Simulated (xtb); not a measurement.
# [C3H3O2]− (SMILES C=CC(=O)[O-]): GFN2-xTB

What is the vertical singlet–triplet gap of [C3H3O2]− at GFN2-xTB? 

The calculation is run with xtb 6.7.1.

2 further runs of the same task are left out: 2 set aside as unsound or not needed.

## 1. The structure to begin with

[C3H3O2]−: 8 atoms, total charge -1, spin state singlet. As SMILES, `C=CC(=O)[O-]`. Geometry: relaxed at GFN2-xTB. This is one conformer, not always the lowest.

Bond lengths: C1–C2 1.320 Å, C2–C3 1.551 Å, C3–O4 1.244 Å, C3–O5 1.241 Å, C1–H6 1.086 Å, C1–H7 1.079 Å, C2–H8 1.086 Å. Angles: C1–C2–C3 123.3°, C2–C3–O4 114.6°, C2–C3–O5 116.5°, O4–C3–O5 128.8°, C1–C2–H8 121.7°, C3–C2–H8 115.0°, C2–C1–H6 124.1°, C2–C1–H7 119.4°, H6–C1–H7 116.5°.

## 2. Energy and gradient at GFN2-xTB

struc.xyz

```xyz
8

C     -0.73342     0.82785     0.57722
C     -0.34400    -0.35600     0.14327
C      0.95905    -0.57946    -0.66746
O      1.16310    -1.75869    -1.00560
O      1.65194     0.42542    -0.89098
H     -1.64404     0.99867     1.14418
H     -0.12649     1.69556     0.36748
H     -0.92614    -1.25336     0.33189
```

On the command line:

```console
$ xtb struc.xyz --gfn 2 --json -c -1 --grad | tee run.log
```

Standard output:

```text
* xtb version 6.7.1
[...]
          :  # basis functions                  23          :
[...]
          :  # electrons                        28          :
[...]
          :  Hamiltonian                  GFN2-xTB          :
[...]
          :  net charge                         -1          :
          :  unpaired electrons                  0          :
[...]
   *** convergence criteria satisfied after 11 iterations ***
[...]
         ::                     SUMMARY                     ::
         :::::::::::::::::::::::::::::::::::::::::::::::::::::
         :: total energy             -16.271326714609 Eh    ::
         :: gradient norm              0.000243701547 Eh/a0 ::
         :: HOMO-LUMO gap              2.853951763196 eV    ::
         ::.................................................::
         :: SCC energy               -16.444823114858 Eh    ::
         :: -> isotropic ES            0.201764097530 Eh    ::
         :: -> anisotropic ES          0.005970075518 Eh    ::
         :: -> anisotropic XC          0.001558196162 Eh    ::
         :: -> dispersion             -0.004445804157 Eh    ::
         :: repulsion energy           0.173496400249 Eh    ::
         :: add. restraining           0.000000000000 Eh    ::
         :: total charge              -1.000000000000 e     ::
         :::::::::::::::::::::::::::::::::::::::::::::::::::::
[...]
        14        2.0000           -0.1609643              -4.3801 (HOMO)
        15                         -0.0560835              -1.5261 (LUMO)
[...]
     #   Z          covCN         q      C6AA      α(0)
     1   6 C        2.834    -0.088    30.197     9.005
     2   6 C        2.880    -0.073    29.826     8.953
     3   6 C        2.686     0.364    20.821     7.467
     4   8 O        0.857    -0.602    26.170     6.859
     5   8 O        0.856    -0.597    26.034     6.841
     6   1 H        0.925    -0.024     3.519     2.934
     7   1 H        0.926     0.025     2.657     2.549
     8   1 H        0.925    -0.005     3.146     2.774
[...]
     #   Z sym  total        # sym  WBO       # sym  WBO       # sym  WBO
 ---------------------------------------------------------------------------
     1   6 C    3.988 --     2 C    1.977     7 H    0.974     6 H    0.974
     2   6 C    3.957 --     1 C    1.977     8 H    0.971     3 C    0.902
     3   6 C    3.947 --     5 O    1.516     4 O    1.507     2 C    0.902
     4   8 O    1.836 --     3 C    1.507     5 O    0.239
     5   8 O    1.843 --     3 C    1.516     4 O    0.239
     6   1 H    0.999 --     1 C    0.974
     7   1 H    0.999 --     1 C    0.974
     8   1 H    1.000 --     2 C    0.971
 ---------------------------------------------------------------------------
[...]
molecular dipole:
                 x           y           z       tot (Debye)
 q only:       -2.277       1.080       1.535
   full:       -2.566       1.135       1.714       8.356
molecular quadrupole (traceless):
[...]
          | TOTAL ENERGY              -16.271326714609 Eh   |
          | GRADIENT NORM               0.000243701547 Eh/α |
          | HOMO-LUMO GAP               2.853951763196 eV   |
           -------------------------------------------------
[...]
```

Standard error:

```text
normal termination of xtb
```

It took 0.043 s on 1 thread of Intel Xeon Platinum 8259CL at 2.50GHz (Skylake/Cascade Lake), shared host.

## 3. The triplet, same level

xcontrol

```
$chrg -1
$spin 2
$end
```

input.xyz

```xyz
8

C     -0.733420     0.827850     0.577220
C     -0.344000    -0.356000     0.143270
C      0.959050    -0.579460    -0.667460
O      1.163100    -1.758690    -1.005600
O      1.651940     0.425420    -0.890980
H     -1.644040     0.998670     1.144180
H     -0.126490     1.695560     0.367480
H     -0.926140    -1.253360     0.331890
```

On the command line:

```console
$ xtb --grad --gfn2 -I xcontrol -P 1 -- input.xyz > out.txt
```

Standard output:

```text
* xtb version 6.7.1
[...]
          :  # basis functions                  23          :
[...]
          :  # electrons                        28          :
[...]
          :  Hamiltonian                  GFN2-xTB          :
[...]
          :  net charge                         -1          :
          :  unpaired electrons                  2          :
[...]
   *** convergence criteria satisfied after 12 iterations ***
[...]
         ::                     SUMMARY                     ::
         :::::::::::::::::::::::::::::::::::::::::::::::::::::
         :: total energy             -16.142528413530 Eh    ::
         :: gradient norm              0.136967804711 Eh/a0 ::
         :: HOMO-LUMO gap              2.627289847846 eV    ::
         ::.................................................::
         :: SCC energy               -16.316024813779 Eh    ::
         :: -> isotropic ES            0.175093678139 Eh    ::
         :: -> anisotropic ES          0.002753059594 Eh    ::
         :: -> anisotropic XC          0.000315649883 Eh    ::
         :: -> dispersion             -0.004516263800 Eh    ::
         :: repulsion energy           0.173496400249 Eh    ::
         :: add. restraining           0.000000000000 Eh    ::
         :: total charge              -1.000000000000 e     ::
         :::::::::::::::::::::::::::::::::::::::::::::::::::::
[...]
        15        1.0000           -0.0366782              -0.9981 (HOMO)
        16                          0.0598729               1.6292 (LUMO)
[...]
     #   Z          covCN         q      C6AA      α(0)
     1   6 C        2.834    -0.169    32.371     9.324
     2   6 C        2.880    -0.081    30.020     8.982
     3   6 C        2.686     0.342    21.187     7.533
     4   8 O        0.857    -0.520    24.227     6.599
     5   8 O        0.856    -0.504    23.871     6.551
     6   1 H        0.925    -0.035     3.742     3.025
     7   1 H        0.926    -0.016     3.349     2.862
     8   1 H        0.925    -0.018     3.396     2.882
[...]
     #   Z sym  total        # sym  WBO       # sym  WBO       # sym  WBO
 ---------------------------------------------------------------------------
     1   6 C    3.718 --     2 C    1.570     7 H    0.975     6 H    0.948
                             3 C    0.121
     2   6 C    3.749 --     1 C    1.570     8 H    0.964     3 C    0.911
                             5 O    0.143     4 O    0.141
     3   6 C    3.893 --     5 O    1.434     4 O    1.416     2 C    0.911
                             1 C    0.121
     4   8 O    1.921 --     3 C    1.416     5 O    0.292     2 C    0.141
     5   8 O    1.943 --     3 C    1.434     4 O    0.292     2 C    0.143
     6   1 H    0.998 --     1 C    0.948
     7   1 H    1.000 --     1 C    0.975
     8   1 H    0.999 --     2 C    0.964
 ---------------------------------------------------------------------------
[...]
molecular dipole:
                 x           y           z       tot (Debye)
 q only:       -1.665       0.665       1.101
   full:       -1.794       0.651       1.174       5.695
molecular quadrupole (traceless):
[...]
          | TOTAL ENERGY              -16.142528413530 Eh   |
          | GRADIENT NORM               0.136967804711 Eh/α |
          | HOMO-LUMO GAP               2.627289847846 eV   |
           -------------------------------------------------
[...]
```

Standard error:

```text
normal termination of xtb
```

Run time: 0.047 s. Hardware: 1 thread of Intel Xeon Platinum 8259CL at 2.50GHz (Skylake/Cascade Lake), shared host.

## 4. Summary of results

Level: GFN2-xTB.

| quantity | value |
| --- | --- |
| singlet: total energy | -16.27133 Eh |
| singlet: HOMO energy | -4.38 eV |
| singlet: LUMO energy | -1.53 eV |
| singlet: HOMO–LUMO gap | 2.85 eV |
| singlet: dispersion energy | -11.67 kJ/mol |
| singlet: largest force on an atom | 0.007 eV/Å |
| singlet: mean polarisability (D4 model) | 47.4 bohr³ |
| triplet: total energy | -16.14253 Eh |
| triplet: HOMO energy (partly filled) | -1.00 eV |
| triplet: LUMO energy | 1.63 eV |
| triplet: dispersion energy | -11.86 kJ/mol |
| triplet: largest force on an atom | 4.774 eV/Å |
| triplet: mean polarisability (D4 model) | 47.8 bohr³ |
| vertical energy of the triplet above the singlet | 3.505 eV |

In words: The method runs without spin polarisation, so open shells lack the exchange term that lowers high spin: such gaps come out too high and can have the wrong sign. At this shape the triplet lies 3.50 eV (81 kcal/mol) above the singlet. For an anion a state so high probably lies above electron detachment. Mulliken charges (singlet) run from -0.60 on O4 to +0.36 on C3. Mulliken charges (triplet) run from -0.52 on O4 to +0.34 on C3.
